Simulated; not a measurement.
Species: C7H15, net charge 0, doublet state. It need not be the lowest isomer of its formula. SMILES: CC(C[CH]C)(C)C
Geometry from a B3LYP-D3(BJ)/def2-TZVP optimisation:
```
C
C 1 1.5317
H 2 1.0908 1 111.27
H 2 1.0924 3 107.80 1 121.50
H 2 1.0926 3 107.99 4 116.30
C 1 1.5318 2 109.66 3 57.65
H 6 1.0911 1 111.31 2 -59.13
H 6 1.0924 7 107.82 1 -121.56
H 6 1.0927 7 108.03 8 -116.30
C 1 1.5321 2 109.42 3 177.65
H 10 1.0924 1 110.88 2 -60.49
H 10 1.0925 11 107.88 1 121.85
H 10 1.0925 11 107.87 12 116.33
C 1 1.5606 2 110.19 3 -63.68
H 14 1.0954 1 107.45 2 -63.75
H 14 1.0970 15 106.69 1 114.06
C 14 1.4861 15 109.35 16 118.47
H 17 1.0836 14 118.51 15 -162.80
C 17 1.4860 18 118.14 14 173.36
H 19 1.0930 17 111.83 18 36.14
H 19 1.0935 20 108.24 17 -123.10
H 19 1.1010 20 106.26 21 -113.84
```
Charge 0, spin multiplicity 2.


Property: enthalpy of formation at 298 K (from the atomisation energy, B3LYP-D3(BJ)/def2-TZVP harmonic zero-point and thermal terms from the program, and the atoms' enthalpies of formation in the G2/97 table; no spin-orbit terms, and no core term in the frozen-core levels), in kcal/mol. Correlated levels leave the core frozen unless marked. UHF or UKS for open shells. Spin-orbit coupling is left out. Non-relativistic. The coupled-cluster limit lacks core correlation, which all-electron functionals hold. Basis-set limits of correlation are two-point, X^-3; Hartree-Fock from the larger set. The bracket is a focal-point correction in the basis named.

```
level                                                     program  enthalpy of formation at 298 K (kcal/mol)
-------------------------------------------------  --------------  -----------------------------------------
HF/cc-pVQZ                                                unnamed                                      492.3
revPBE-D4/def2-TZVPD                              unnamed + dftd4                                        3.9
PBE0/def2-SVP                                             unnamed                                      -28.2
PBE0-D3(BJ)/def2-TZVPD                            unnamed + dftd3                                      -17.6
PBE0/def2-TZVPD                                           unnamed                                       -6.8
BHLYP/def2-TZVPD                                          unnamed                                       52.4
r2SCANh-D4/def2-TZVPD                             unnamed + dftd4                                       -0.9
LC-wPBE/def2-TZVPD                                        unnamed                                        1.0
wB97X-V/def2-TZVPD                                        unnamed                                       -1.2
MP2/STO-3G                                                unnamed                                      -86.7
MP2/cc-pVTZ                                               unnamed                                       27.3
RI-MP2/CBS(cc-pVTZ,cc-pVQZ)                               unnamed                                      -15.6
CCSD/6-31G*                                               unnamed                                      181.4
CCSD(T)/cc-pVTZ                                           unnamed                                       42.7
RI-MP2/CBS(cc-pVTZ,cc-pVQZ)+[CCSD(T)-MP2]/cc-pVTZ         unnamed                                       -0.2
```
